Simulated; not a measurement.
Species: NO2 (charge 0, doublet). It need not be the lowest isomer of its formula. SMILES: [O][N][O]
Geometry: optimised at B3LYP-D3(BJ)/def2-TZVP.

Wanted: vertical electron affinity (to the singlet state of charge -1; a negative value means that the extra electron is unbound and the number depends on the basis; each state is the SCF solution reached for its spin; for the singlet T1 is 0.026), in eV. Correlated levels leave the core frozen unless marked. UHF or UKS for open shells. Spin-orbit coupling is left out. Non-relativistic. Anions need diffuse functions: aug- sets have them; def2-D sets add few. CBS(X,Y): correlation extrapolated as X^-3; Hartree-Fock from the larger set. The bracket is a focal-point correction in the basis named.

| level | program | vertical electron affinity (eV) |
|---|---|---|
| PBE/def2-TZVPD | unnamed code | 1.07 |
| PBE0/def2-TZVPD | unnamed code | 1.19 |
| CAM-B3LYP/def2-TZVPD | unnamed code | 1.45 |
| wB97X-V/def2-TZVPD | unnamed code | 1.31 |
| wB97X/def2-TZVPD | unnamed code | 1.34 |
| SCS-MP2/aug-cc-pVTZ | unnamed code | 1.26 |
| RI-MP2/CBS(aug-cc-pVTZ,aug-cc-pVQZ)+[CCSD(T)-MP2]/aug-cc-pVTZ | unnamed code | 1.42 |
